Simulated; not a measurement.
Input file:

```yaml
crystal:
  periodic: [false, false, false]
  atoms:
    - {symbol: Nb, position_ang: [0.000000, 0.000000, 0.000000]}
    - {symbol: B, position_ang: [0.000000, 0.000000, 1.763000]}
basis:
  gaussian: {orbitals: def2-SVP}
total_charge: 1
magnetization: {spin_polarized: false, initial_magnetization: 1}
correlation: {method: ccsdtq, electrons: outside_noble_gas}
```

```sh
$ dft run in.yaml --threads 2 --pin off --events-out ev --progress --plain --max-ram 16896MiB --backend cuda --devices 0, --max-vram 18GiB
```

**Question.** Roughly how long does this take on 2 threads of AMD EPYC 7R13 with a shared H100 80 GB, shared host, and how much host memory?

**Answer.** 46 s wall and 0.84 GiB.

```
784 factors; integrals over basis functions are off by at most 1.7e-7 eV
mean field evaluation 1: about -2188.4519 eV, gradient 3.4e1 eV
mean field evaluation 2: about -2188.6084 eV, gradient 3.4e1 eV
mean field evaluation 4: about -2191.6294 eV, gradient 6.5e0 eV
mean field evaluation 8: about -2191.8288 eV, gradient 6.2e-1 eV
mean field evaluation 16: about -2191.8417 eV, gradient 3.6e-6 eV
mean field evaluation 32: about -2191.8417 eV, gradient 3.4e-3 eV
mean field evaluation 64: about -2191.2689 eV, gradient 2.8e-6 eV
mean field evaluation 96: about -2191.8077 eV, gradient 1.7e0 eV
mean field evaluation 128: about -2191.4810 eV, gradient 3.5e0 eV
mean field evaluation 160: about -2188.5272 eV, gradient 2.5e1 eV
...
a density is far from that of the atoms, so the factors are made again for it
835 factors; integrals over basis functions are off by at most 7.9e-8 eV
...
mean field -2191.84173108 eV, -80.5486979336 hartree, gradient 3.7e-6 eV, S^2 0.750000; 25 other end points of the search recorded, 0 dependent functions left out
...
determinant -2191.84173108 eV, -80.5486979336 hartree, with singles and doubles -2196.91936144 eV, -80.7352974075 hartree
determinant -2191.72591441 eV, -80.5444417495 hartree, with singles and doubles -2196.67082782 eV, -80.7261639656 hartree
determinant -2191.26894243 eV, -80.5276483388 hartree, with singles and doubles -2196.20083388 eV, -80.7088920067 hartree
determinant -2190.43369135 eV, -80.4969534279 hartree, with singles and doubles -2195.08104287 eV, -80.6677404460 hartree
determinant -2190.38742369 eV, -80.4952531228 hartree, with singles and doubles -2195.02316803 eV, -80.6656135850 hartree
determinant -2190.14852000 eV, -80.4864735741 hartree, with singles and doubles -2195.26721420 eV, -80.6745821164 hartree
determinant -2189.76888242 eV, -80.4725221503 hartree, with singles and doubles -2194.43506981 eV, -80.6440013740 hartree
determinant -2189.67364610 eV, -80.4690222802 hartree, with singles and doubles -2194.34728757 eV, -80.6407754361 hartree
determinant -2189.17186641 eV, -80.4505822167 hartree, with singles and doubles -2193.65394903 eV, -80.6152957148 hartree
determinant -2188.78079932 eV, -80.4362107659 hartree, with singles and doubles -2193.39384807 eV, -80.6057371807 hartree
determinant -2188.74990975 eV, -80.4350755952 hartree, with singles and doubles -2192.98594895 eV, -80.5907471646 hartree
determinant -2191.84173108 eV, -80.5486979336 hartree, with singles and doubles -2196.92025972 eV, -80.7353304187 hartree
determinant -2191.72591441 eV, -80.5444417495 hartree, with singles and doubles -2196.67336657 eV, -80.7262572626 hartree
unrestricted determinant -2192.32534544 eV, -80.5664704333 hartree, S^2 1.8821
5 core orbitals not correlated: weight in the atoms' cores, before any rotation towards them, 0.996 or more for the frozen orbitals, at most 0.003 for the correlated occupied ones
reference -2191.84173108 eV, -80.5486979336 hartree; 4, 3 occupied and 36, 37 virtual orbitals, 835 factors
second order -4.87038047 eV of doubles, -0.02752763 eV of singles
...
cycle  19  -5.51550181 eV  change   -3.6e-5 eV  update   2.2e-5
cycle  20  -5.51554569 eV  change   -4.4e-5 eV  update   1.4e-5
cycle  21  -5.51556384 eV  change   -1.8e-5 eV  update   8.7e-6
cycle  22  -5.51556754 eV  change   -3.7e-6 eV  update   5.3e-6
cycle  23  -5.51556608 eV  change    1.5e-6 eV  update   3.8e-6
cycle  24  -5.51556325 eV  change    2.8e-6 eV  update   2.4e-6
cycle  25  -5.51556266 eV  change    5.9e-7 eV  update   1.7e-6
cycle  26  -5.51556395 eV  change   -1.3e-6 eV  update   1.0e-6
cycle  27  -5.51556292 eV  change    1.0e-6 eV  update   6.0e-7
cycle  28  -5.51556300 eV  change   -8.0e-8 eV  update   4.5e-7
Total energy: -2197.35729408 eV, -80.7513911352 hartree
```

The T1 diagnostic is 0.045.
